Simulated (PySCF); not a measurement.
Gas-phase reaction: 4 vinylsilane + C4H10 (isobutane) → 2 Si2H5 + 3 C4H8 (1-butene)

Energies from PySCF, thermal terms from the rigid-rotor harmonic-oscillator model, ideal gas at 1 bar. † marks an energy on the PBE0/def2-TZVP geometry and frequencies; other levels use their own. MP2 freezes the core. Open shells (unrestricted): Si2H5 (multiplicity 2); the rest are closed-shell singlets. B3LYP is the form with VWN-RPA correlation. Si2H5: computed as isolated molecules; such fragments, hydroxides, amides, oligomers or adducts are transient or little studied in the gas. MP2 isn't extrapolated to the basis-set limit.

B3LYP/def2-TZVP† gives ΔH°(298 K) = 209 kJ.

Q: What do MP2/def2-SVP†, PBE0/def2-TZVP, LDA/def2-TZVP† give?

A: MP2/def2-SVP†: 191 kJ; PBE0/def2-TZVP: 161 kJ; LDA/def2-TZVP†: 157 kJ. For scale, ΔH°(298 K) is 209 kJ at this level, 230 kJ at ωB97M-V/def2-TZVP†, and runs from 139 to 230 kJ over the 18 levels computed.
